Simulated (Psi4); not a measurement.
# C4H6 (2-butyne) at HF/STO-3G

Aim: the energy change on altering one bond length of C4H6 (2-butyne) at HF/STO-3G, from 2 runs. 

The results are computed with Psi4 1.11.

1 further run of the same task is left out (set aside as unsound or not needed).

**1. Starting point**

The species is C4H6 (10 atoms), meant as a singlet with charge 0. As SMILES, `CC#CC`. The shape is that of a PBE0-D4/def2-TZVP optimisation.

Bond lengths: C1–C2 1.451 Å, C2–C3 1.202 Å, C3–C4 1.451 Å, C1–H5 1.093 Å, C1–H6 1.093 Å, C1–H7 1.093 Å, C4–H8 1.093 Å, C4–H9 1.093 Å, C4–H10 1.093 Å. Some angles: C1–C2–C3 180.0°, C2–C3–C4 180.0°, C2–C1–H5 111.1°, C2–C1–H6 111.1°, C2–C1–H7 111.1°, C3–C4–H8 111.1°, C3–C4–H9 111.1°, C3–C4–H10 111.1°, H5–C1–H6 107.8°, H5–C1–H7 107.8°.

**2. Energy and gradient at HF/STO-3G**

File calc.in:

```
memory 1.6 GB

molecule {
  0 1
  C     -0.988400     1.211300    -1.318100
  C     -0.283900     0.351000    -0.385600
  C      0.299800    -0.361500     0.386500
  C      1.005100    -1.221500     1.318700
  H     -1.555600     0.623200    -2.044200
  H     -1.691300     1.865400    -0.795800
  H     -0.291300     1.844700    -1.872600
  H      2.083000    -1.195200     1.139600
  H      0.830200    -0.909200     2.351500
  H      0.675500    -2.259300     1.223000
  symmetry c1
  no_reorient
  no_com
}

set globals {
  basis         STO-3G
  puream        true
  e_convergence 1e-09
  d_convergence 1e-08
  scf_type      pk
}

result, w = gradient("scf", return_wfn=True)
oeprop(w, "QUADRUPOLE", "WIBERG_LOWDIN_INDICES", "DIPOLE")
```

The run is started by

```bash
$ psi4 -n 1 calc.in calc.out
```

calc.out:

```text
[...]
  Running in c1 symmetry.
[...]
  Nuclear repulsion =  100.368215738223157
[...]
  Multiplicity = 1
[...]
  Nalpha       = 15
  Nbeta        = 15
[...]
    Number of basis functions: 26
[...]
   @RHF iter   1:  -153.02501009336297   -3.13151e+00   4.64673e-03 DIIS/ADIIS
[...]
   @RHF iter   9:  -153.03636775020919    0.00000e+00   1.12914e-09 DIIS
[...]
    Orbital Energies [Eh]
    ---------------------
    Doubly Occupied:
       1A    -11.067574     2A    -11.067560     3A    -10.978565
       4A    -10.975662     5A     -1.004568     6A     -0.955786
       7A     -0.856049     8A     -0.602620     9A     -0.557545
      10A     -0.557519    11A     -0.540688    12A     -0.540660
      13A     -0.534485    14A     -0.302704    15A     -0.302700
[...]
  @RHF Final Energy:  -153.03636775020919
   => Energetics <=
    Nuclear Repulsion Energy =            100.3682157382231566
    One-Electron Energy =                -405.1197979091683692
    Two-Electron Energy =                 151.7152144207360038
    Total Energy =                       -153.0363677502091946
[...]
  -Total Gradient:
     Atom            X                  Y                   Z
    ------   -----------------  -----------------  -----------------
       1        0.015502885360    -0.018784840247     0.020423513100
       2       -0.056327893742     0.068740537284    -0.074489472949
       3        0.056300945570    -0.068748919713     0.074483515329
       4       -0.015363401331     0.018853213239    -0.020440564808
       5       -0.001739934590    -0.001951062713    -0.002221149781
       6       -0.002155571730     0.001978791618     0.001726036790
       7        0.002228526341     0.001897956172    -0.001648374420
       8        0.003301573711     0.000173028296    -0.000644834793
       9       -0.000618242075     0.001071312014     0.003200073600
      10       -0.001128887514    -0.003230015951    -0.000388742069
[...]
 Multipole Moments:
 ------------------------------------------------------------------------------------
     Multipole            Electronic (a.u.)      Nuclear  (a.u.)        Total (a.u.)
 ------------------------------------------------------------------------------------
 L = 1.  Multiply by 2.5417464519 to convert [e a0] to [Debye]
 Dipole X            :         -0.4648971            0.4650616            0.0001645
 Dipole Y            :          0.2922022           -0.2921517            0.0000505
 Dipole Z            :         -0.0198967            0.0198421           -0.0000546
 Magnitude           :                                                    0.0001805
 L = 2.  Multiply by 1.3450342976 to convert [e a0^2] to [Debye ang]
 Quadrupole XX       :       -101.8125838           84.9752837          -16.8373001
 Quadrupole XY       :         89.1868143          -90.0992857           -0.9124714
[...]
```

Wall time 1.9 s (1 thread of Intel Xeon Platinum 8488C (Sapphire Rapids), shared host); peak memory 0.18 GiB.

**3. The distorted shape**

File calc.in:

```
memory 1600 MB

molecule {
  C     -1.833776     2.243631    -2.437069
  C     -0.283900     0.351000    -0.385600
  C      0.299800    -0.361500     0.386500
  C      1.005100    -1.221500     1.318700
  H     -2.400976     1.655531    -3.163169
  H     -2.536676     2.897731    -1.914769
  H     -1.136676     2.877031    -2.991569
  H      2.083000    -1.195200     1.139600
  H      0.830200    -0.909200     2.351500
  H      0.675500    -2.259300     1.223000
  symmetry c1
  no_reorient
  no_com
}

set basis STO-3G
set puream true
set e_convergence 1e-09
set d_convergence 1e-08
set scf_type pk

energy_value, wavefunction = gradient('hf', return_wfn=True)
oeprop(wavefunction, 'WIBERG_LOWDIN_INDICES', 'LOWDIN_CHARGES', 'QUADRUPOLE', title='HF')
print_variables()
```

The run is started by

```bash
$ psi4 calc.in calc.out -n 1
```

calc.out (excerpt; [...] marks lines left out):

```text
[...]
  Running in c1 symmetry.
[...]
  Nuclear repulsion =   84.645854054160026
[...]
  Multiplicity = 1
[...]
  Nalpha       = 15
  Nbeta        = 15
[...]
    Number of basis functions: 26
[...]
   @RHF iter   1:  -152.50189276174703   -3.07127e+00   1.38299e-02 DIIS/ADIIS
[...]
   @RHF iter  11:  -152.64812919129102   -9.09495e-13   8.29691e-09 DIIS
[...]
  @RHF Final Energy:  -152.64812919129102
   => Energetics <=
    Nuclear Repulsion Energy =             84.6458540541600257
    One-Electron Energy =                -374.2285821468017275
    Two-Electron Energy =                 136.9345989013506539
    Total Energy =                       -152.6481291912910194
[...]
  -Total Gradient:
     Atom            X                  Y                   Z
    ------   -----------------  -----------------  -----------------
       1        0.002408755547    -0.002818550671     0.003118405271
       2        0.004820858870    -0.005885569235     0.006393601985
       3        0.043059403421    -0.052580555953     0.056970883384
       4       -0.015125793504     0.018552685675    -0.020116986928
       5       -0.007342995424     0.023508941656    -0.009992951776
       6       -0.005780335730     0.009373378256    -0.024195785777
       7       -0.021752840634     0.009588569998    -0.011908793318
       8        0.002854412487     0.000972489414    -0.001538153090
       9       -0.001301887871     0.001921776156     0.002535536807
      10       -0.001839577163    -0.002633165297    -0.001265756558
[...]
 Multipole Moments:
 ------------------------------------------------------------------------------------
     Multipole            Electronic (a.u.)      Nuclear  (a.u.)        Total (a.u.)
 ------------------------------------------------------------------------------------
 L = 1.  Multiply by 2.5417464519 to convert [e a0] to [Debye]
 Dipole X            :         13.0550486          -13.9127004           -0.8576518
 Dipole Y            :        -16.2178375           17.2652541            1.0474166
 Dipole Z            :         17.8757231          -19.0110625           -1.1353393
 Magnitude           :                                                    1.7668173
 L = 2.  Multiply by 1.3450342976 to convert [e a0^2] to [Debye ang]
 Quadrupole XX       :       -178.6097417          165.1135482          -13.4961936
 Quadrupole XY       :        182.9948684         -188.0764184           -5.0815500
[...]
```

Wall time 1.9 s (1 thread of Intel Xeon Platinum 8488C (Sapphire Rapids), shared host); peak memory 0.18 GiB.

**4. Results**

At HF/STO-3G:

```
                                                         quantity          value
                                        first shape: total energy  -153.03637 Eh
                                       first shape: dipole moment         0.00 D
                                         first shape: HOMO energy       -8.24 eV
                                         first shape: LUMO energy       10.75 eV
                                       first shape: HOMO–LUMO gap       18.99 eV
                            first shape: largest force on an atom     5.963 eV/Å
                                    distorted shape: total energy  -152.64813 Eh
                                   distorted shape: dipole moment         4.49 D
                                     distorted shape: HOMO energy       -6.51 eV
                                     distorted shape: LUMO energy        0.38 eV
                                   distorted shape: HOMO–LUMO gap        6.89 eV
                        distorted shape: largest force on an atom     4.560 eV/Å
energy change with the C1–C2 bond stretched from 1.451 to 3.193 Å      10.565 eV
```

In words: One bond (distorted shape) is far stretched, which a spin-restricted single reference describes badly; a broken-symmetry solution may lie lower. With the C1–C2 bond stretched from 1.451 to 3.193 Å the energy rises by 10.56 eV (244 kcal/mol). The first shape isn't relaxed at this level, so the change isn't measured from a minimum. A restricted reference can't describe the breaking bond well at this length. The minimal basis adds a large error of its own. The largest force (first shape) is 5.96 eV/Å: the shape isn't a stationary point for this species at this level.
